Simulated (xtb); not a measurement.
# SiH2OF (SMILES [O][SiH2]F): GFN2-xTB

What is the vertical doublet–quartet gap of SiH2OF at GFN2-xTB? 

Program for the calculation: xtb 6.7.1 later snapshot.

9 further runs of the same task are left out: 9 set aside as unsound or not needed.

## Step 1: The system as given

SiH2OF: 5 atoms, total charge 0, spin state doublet. SMILES: `[O][SiH2]F`. Geometry: relaxed at GFN2-xTB.

Bond lengths: O1–Si2 1.521 Å, Si2–F3 1.609 Å, Si2–H4 1.490 Å, Si2–H5 1.490 Å. Angles: O1–Si2–F3 120.4°, O1–Si2–H4 117.2°, O1–Si2–H5 117.5°, F3–Si2–H4 100.5°, F3–Si2–H5 100.5°, H4–Si2–H5 96.5°.

## Step 2: Energy and gradient at GFN2-xTB

xtb.inp

```
$chrg 0
$spin 1
$end
```

struc.tmol

```
$coord
     -2.420210042331      1.180870958017      1.587369944686  o
     -0.185287646520      0.094429614448      0.141597178518  si
      2.297018796266     -0.847069735364      1.623425919144  f
     -0.677466815678     -2.136316486628     -1.506092824065  h
      0.985945708262      1.708066752265     -1.846319115543  h
$end
```

The run is started by

```
$ xtb struc.tmol --json --gfn2 --grad -I xtb.inp | tee struc.out
```

Output:

```text
* xtb version 6.7.1
[...]
          :  # basis functions                  20          :
[...]
          :  # electrons                        19          :
[...]
          :  Hamiltonian                  GFN2-xTB          :
[...]
          :  net charge                          0          :
          :  unpaired electrons                  1          :
[...]
   *** convergence criteria satisfied after 14 iterations ***
[...]
         ::                     SUMMARY                     ::
         :::::::::::::::::::::::::::::::::::::::::::::::::::::
         :: total energy             -11.576089323617 Eh    ::
         :: gradient norm              0.000874784316 Eh/a0 ::
         :: HOMO-LUMO gap              7.568421765973 eV    ::
         ::.................................................::
         :: SCC energy               -11.634841558632 Eh    ::
         :: -> isotropic ES            0.046880863866 Eh    ::
         :: -> anisotropic ES          0.005170306742 Eh    ::
         :: -> anisotropic XC         -0.002782988245 Eh    ::
         :: -> dispersion             -0.001560409349 Eh    ::
         :: repulsion energy           0.058752235015 Eh    ::
         :: add. restraining           0.000000000000 Eh    ::
         :: total charge               0.000000000000 e     ::
         :::::::::::::::::::::::::::::::::::::::::::::::::::::
[...]
        10        1.0000           -0.4356612             -11.8549 (HOMO)
        11                         -0.1575269              -4.2865 (LUMO)
[...]
     #   Z          covCN         q      C6AA      α(0)
     1   8          0.771    -0.356    20.865     6.122
     2  14          3.296     0.519   120.174    22.286
     3   9          0.705    -0.277    12.068     4.102
     4   1          0.910     0.057     2.236     2.339
     5   1          0.910     0.057     2.243     2.343
[...]
     #   Z sym  total        # sym  WBO       # sym  WBO       # sym  WBO
 ---------------------------------------------------------------------------
     1   8      2.282 --     2      1.959     4      0.128     5      0.128
     2  14      4.395 --     1      1.959     3      1.053     5      0.692
                             4      0.691
     3   9      1.190 --     2      1.053
     4   1      0.929 --     2      0.691     1      0.128
     5   1      0.930 --     2      0.692     1      0.128
 ---------------------------------------------------------------------------
[...]
molecular dipole:
                 x           y           z       tot (Debye)
 q only:        0.148      -0.163      -1.131
   full:        0.490      -0.331      -1.387       3.834
molecular quadrupole (traceless):
[...]
          | TOTAL ENERGY              -11.576089323617 Eh   |
          | GRADIENT NORM               0.000874784316 Eh/α |
          | HOMO-LUMO GAP               7.568421765973 eV   |
           -------------------------------------------------
[...]
```

Standard error:

```text
normal termination of xtb
```

Run time: 0.017 s. Hardware: 1 thread of Arm Neoverse V2, shared host.

## Step 3: The quartet

xtb.inp

```
$chrg 0
$spin 3
$end
```

start.xyz

```xyz
5

O     -1.28072000     0.62489000     0.84000000
Si    -0.09805000     0.04997000     0.07493000
F      1.21553000    -0.44825000     0.85908000
H     -0.35850000    -1.13049000    -0.79699000
H      0.52174000     0.90387000    -0.97703000
```

The run is started by

```
$ xtb --input xtb.inp --gfn 2 --grad --json -- start.xyz > xtb.out
```

Output (excerpt; [...] marks lines left out):

```text
* xtb version 6.7.1
[...]
          :  # basis functions                  20          :
[...]
          :  # electrons                        19          :
[...]
          :  Hamiltonian                  GFN2-xTB          :
[...]
          :  net charge                          0          :
          :  unpaired electrons                  3          :
[...]
   *** convergence criteria satisfied after 14 iterations ***
[...]
         ::                     SUMMARY                     ::
         :::::::::::::::::::::::::::::::::::::::::::::::::::::
         :: total energy             -11.261234475132 Eh    ::
         :: gradient norm              0.097794162619 Eh/a0 ::
         :: HOMO-LUMO gap              0.843321318977 eV    ::
         ::.................................................::
         :: SCC energy               -11.319986710150 Eh    ::
         :: -> isotropic ES            0.031406750489 Eh    ::
         :: -> anisotropic ES         -0.003367317109 Eh    ::
         :: -> anisotropic XC         -0.001675842444 Eh    ::
         :: -> dispersion             -0.001409634204 Eh    ::
         :: repulsion energy           0.058752235017 Eh    ::
         :: add. restraining           0.000000000000 Eh    ::
         :: total charge               0.000000000003 e     ::
         :::::::::::::::::::::::::::::::::::::::::::::::::::::
[...]
        11        1.0000           -0.1379888              -3.7549 (HOMO)
        12                         -0.1069973              -2.9115 (LUMO)
[...]
molecular dipole:
                 x           y           z       tot (Debye)
 q only:        0.163      -0.188      -1.370
   full:        0.488      -0.321      -1.037       3.026
molecular quadrupole (traceless):
[...]
          | TOTAL ENERGY              -11.261234475132 Eh   |
          | GRADIENT NORM               0.097794162619 Eh/α |
          | HOMO-LUMO GAP               0.843321318977 eV   |
           -------------------------------------------------
[...]
```

Standard error:

```text
normal termination of xtb
```

It took 0.017 s on 1 thread of Arm Neoverse V2, shared host.

## Step 4: Outcome

At GFN2-xTB:

| quantity | value |
| --- | --- |
| doublet: total energy | -11.57609 Eh |
| doublet: dipole moment | 3.83 D |
| doublet: HOMO energy (partly filled) | -11.85 eV |
| doublet: LUMO energy | -4.29 eV |
| doublet: dispersion energy | -4.10 kJ/mol |
| doublet: largest force on an atom | 0.033 eV/Å |
| doublet: mean polarisability (D4 model) | 37.2 bohr³ |
| quartet: total energy | -11.26123 Eh |
| quartet: dipole moment | 3.03 D |
| quartet: HOMO energy (partly filled) | -3.75 eV |
| quartet: LUMO energy | -2.91 eV |
| quartet: dispersion energy | -3.70 kJ/mol |
| quartet: largest force on an atom | 3.180 eV/Å |
| quartet: mean polarisability (D4 model) | 36.8 bohr³ |
| vertical energy of the quartet above the doublet | 8.568 eV |

What this shows: The method runs without spin polarisation, so open shells lack the exchange term that lowers high spin: such gaps come out too high and can have the wrong sign. At this shape the quartet lies 8.57 eV (198 kcal/mol) above the doublet. Mulliken charges (quartet) run from -0.30 on O1 to +0.24 on Si2.
